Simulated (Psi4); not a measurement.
# doublet C4H5N+ at 3 levels

Aim: a comparison of 3 runs (UB3LYP/6-31G*, UHSE06/def2-SVP) of doublet C4H5N+. 

The results are computed with Psi4 1.11.

## (1) Starting point

The species is C4H5N+ (10 atoms), typed as a doublet with charge +1. SMILES of the parent species: `c1cc[nH]c1`. The shape is that of a PBE0-D4/def2-TZVP optimisation. That shape belongs to the parent species and isn't relaxed for this state.

Bond lengths: C1–C2 1.417 Å, C2–C3 1.371 Å, C3–N4 1.363 Å, C1–C5 1.371 Å, N4–C5 1.363 Å, C1–H6 1.079 Å, C2–H7 1.079 Å, C3–H8 1.078 Å, N4–H9 1.003 Å, C5–H10 1.078 Å. Some angles: C1–C2–C3 107.3°, C2–C1–C5 107.3°, C2–C3–N4 107.7°, C3–N4–C5 110.0°, C1–C5–N4 107.7°, C1–C2–H7 126.9°, C3–C2–H7 125.7°, C2–C1–H6 126.9°, C5–C1–H6 125.7°, C2–C3–H8 131.0°.

## (2) A single-point energy at UB3LYP/6-31G(d) (spherical functions) (run 1)

File job.dat:

```
memory 1.6 GB

molecule system {
  1 2
  C      0.384600     0.594100    -0.956400
  C      0.750200    -0.724400    -0.589800
  C      0.090300    -1.022300     0.574600
  N     -0.655400     0.066100     0.918400
  C     -0.486100     1.056300    -0.003400
  H      0.721300     1.143400    -1.821400
  H      1.421500    -1.381800    -1.119400
  H      0.092400    -1.914300     1.179700
  H     -1.241900     0.129000     1.729700
  H     -0.993800     2.002600     0.090700
  symmetry c1
  no_reorient
  no_com
}

set {
  basis 6-31G*
  reference uks
  puream true
  e_convergence 1e-09
  d_convergence 1e-08
  scf_type pk
  dft_radial_points 99
  dft_spherical_points 590
  maxiter 200
}

E, wfn = energy("b3lyp", return_wfn=True)
oeprop(wfn, "QUADRUPOLE", "DIPOLE", "LOWDIN_CHARGES", title="B3LYP")
print_variables()
```

On the command line:

```
psi4 -i job.dat -o job.out -n 1
```

job.out:

```text
Psi4 1.11 release

   => Loading Basis Set <=

    Name: 6-31G*
    Role: ORBITAL
    Keyword: BASIS

         ---------------------------------------------------------
                                   SCF
                              UKS Reference
                        1 Threads,   1525 MiB Core
         ---------------------------------------------------------

  ==> Geometry <==

    Molecular point group: c1
    Full point group: C1

    Geometry (in Angstrom), charge = 1, multiplicity = 2:

[... 143 lines left out ...]
   @UKS iter   2:  -209.69214931335384    1.49666e-02   7.33563e-03 DIIS/ADIIS
[... 4 lines left out ...]
   @UKS iter   7:  -209.86767956343274   -2.58804e-06   2.40040e-05 DIIS
[... 4 lines left out ...]
   @UKS iter  12:  -209.86768169461729   -1.44240e-10   2.77286e-08 DIIS
[... 12 lines left out ...]
   @S^2 Observed:                7.599604767E-01
[... 51 lines left out ...]
    Nuclear Repulsion Energy =            161.7348640635506456
[... 4 lines left out ...]
    VV10 Nonlocal Energy =                  0.0000000000000000
[... 44 lines left out ...]
 Dipole X            :         -0.0948596           -0.2915847           -0.3864443
[... 40 lines left out ...]
  "SCF TOTAL ENERGY"            =>    -209.867681694623
[... 5 lines left out ...]
  Array Variable Map:
  ----------------------------------------------------------------------------
  "B3LYP DIPOLE"                =>      -0.386444341205 ... 0.556815773936 1 by 3
  "B3LYP QUADRUPOLE"            =>     -17.493972334599 ... -14.398404097963 1 by 6
  "CURRENT DIPOLE"              =>      -0.386444341205 ... 0.556815773936 1 by 3
  "SCF DIPOLE"                  =>      -0.386444341205 ... 0.556815773936 1 by 3
  "SCF TOTAL ENERGIES"          =>    -209.958460220230 ... -209.867681694623 1 by 14

    Psi4 run time: 0:00:21.85
```

Wall time 23 s (1 thread of Intel Xeon 6975P-C (Granite Rapids), shared host); peak memory 0.91 GiB.

## (3) Energy and forces at UB3LYP/6-31G(d) (Cartesian functions) (run 2)

File c4h5n.xyz:

```xyz
10
C4H5N
C      0.384600     0.594100    -0.956400
C      0.750200    -0.724400    -0.589800
C      0.090300    -1.022300     0.574600
N     -0.655400     0.066100     0.918400
C     -0.486100     1.056300    -0.003400
H      0.721300     1.143400    -1.821400
H      1.421500    -1.381800    -1.119400
H      0.092400    -1.914300     1.179700
H     -1.241900     0.129000     1.729700
H     -0.993800     2.002600     0.090700
```

File job.py:

```python
import psi4

psi4.set_memory(1600000000)
psi4.set_num_threads(1)
psi4.set_output_file('c4h5n.out', False)

with open('c4h5n.xyz') as f:
    atoms = ''.join(f.readlines()[2:])
molecule = psi4.geometry('1 2\n' + atoms + 'symmetry c1\nno_reorient\nno_com')

options = {'basis': '6-31G*', 'reference': 'uks', 'puream': False, 'e_convergence': 1e-09, 'd_convergence': 1e-08, 'scf_type': 'pk', 'dft_radial_points': 99, 'dft_spherical_points': 590, 'maxiter': 200}
psi4.set_options(options)

e_tot, wfn = psi4.gradient("B3LYP", return_wfn=True)
psi4.oeprop(wfn, "LOWDIN_CHARGES", "MAYER_INDICES", "MULLIKEN_CHARGES", title="B3LYP")
print('gradient / Eh bohr^-1')
print(e_tot.np.round(6))
print(f'energy = {wfn.energy():.10f} Eh')
```

On the command line:

```
python job.py
```

c4h5n.out, shortened:

```text
[...]
   @UKS iter   4:  -209.87157462820943   -1.15117e-03   2.53430e-04 DIIS/ADIIS
[...]
   @UKS iter  12:  -209.87183303705524   -1.57598e-10   2.69840e-08 DIIS
[...]
   @S^2 Expected:                7.500000000E-01
[...]
```

Standard output:

```text
gradient / Eh bohr^-1
[[-3.9421e-02  3.8807e-02  3.0954e-02]
 [-1.9651e-02 -3.2486e-02  5.0770e-02]
 [ 2.1936e-02  8.9500e-04 -3.2534e-02]
 [ 8.2860e-03 -8.7200e-04 -1.1488e-02]
 [ 2.3852e-02 -5.8910e-03 -3.0716e-02]
 [-1.1110e-03 -5.3000e-04  1.9810e-03]
 [-1.4890e-03  8.2600e-04  1.5990e-03]
 [-1.8600e-04  3.3770e-03 -2.0380e-03]
 [ 6.0980e-03 -6.6100e-04 -8.4330e-03]
 [ 1.6860e-03 -3.4640e-03 -9.5000e-05]]
energy = -209.8718330371 Eh
```

Wall time 29 s (1 thread of Intel Xeon 6975P-C (Granite Rapids), shared host); peak memory 0.96 GiB.

## (4) Energy and forces at UHSE06/def2-SVP (run 3)

File input.inp:

```
memory 1.6 GB

molecule system {
  1 2
  C      0.384600     0.594100    -0.956400
  C      0.750200    -0.724400    -0.589800
  C      0.090300    -1.022300     0.574600
  N     -0.655400     0.066100     0.918400
  C     -0.486100     1.056300    -0.003400
  H      0.721300     1.143400    -1.821400
  H      1.421500    -1.381800    -1.119400
  H      0.092400    -1.914300     1.179700
  H     -1.241900     0.129000     1.729700
  H     -0.993800     2.002600     0.090700
  units angstrom
  symmetry c1
}

set {
  reference uks
  puream true
  e_convergence 1e-09
  d_convergence 1e-08
  scf_type pk
  dft_radial_points 99
  dft_spherical_points 590
  maxiter 200
}

E, wfn = gradient('hse06/def2-SVP', return_wfn=True)
```

On the command line:

```
psi4 -i input.inp -o input.out -n 1
```

input.out, shortened:

```text
[...]
   @UKS iter   3:  -209.48728215167978   -1.88718e-01   7.04540e-04 ADIIS/DIIS
[...]
   @UKS iter  11:  -209.48985682120517    3.47723e-09   2.26446e-07 DIIS
[...]
  -Total Gradient:
     Atom            X                  Y                   Z
    ------   -----------------  -----------------  -----------------
       1       -0.038438652050     0.045106993918     0.025226081424
       2       -0.015005664931    -0.039388530217     0.048711067747
       3        0.026534312342    -0.011128705209    -0.031030974015
[... 6 lines of this table left out ...]
      10        0.004442483521    -0.008939664210    -0.000375729039
[...]
```

It took 55 s on 1 thread of Intel Xeon 6975P-C (Granite Rapids), shared host; peak memory 0.91 GiB.

## (5) All runs side by side

| run | level | task | Cartesian functions | energy (Eh) | HOMO energy (eV) | LUMO energy (eV) | ⟨S²⟩ | wall time |
| --- | --- | --- | --- | --- | --- | --- | --- | --- |
| 1 | UB3LYP/6-31G* (spherical functions) | energy | no | -209.867682 | -13.09 | -10.49 | 0.760 | 23 s |
| 2 | UB3LYP/6-31G* (Cartesian functions) | gradient | yes | -209.871833 | -13.10 | -10.49 | 0.760 | 29 s |
| 3 | UHSE06/def2-SVP | gradient | no | -209.489857 | -13.15 | -10.81 | 0.763 | 55 s |

## (6) Summary of results

```
                                 quantity          value
                      run 3: total energy  -209.48986 Eh
run 3: HOMO energy (highest over α and β)      -13.15 eV
 run 3: LUMO energy (lowest over α and β)      -10.81 eV
                              run 3: ⟨S²⟩          0.763
          run 3: largest force on an atom     3.312 eV/Å
```

In words: Totals of different functionals can't be ranked against each other. All runs together took 1.8 min, the longest 55 s.
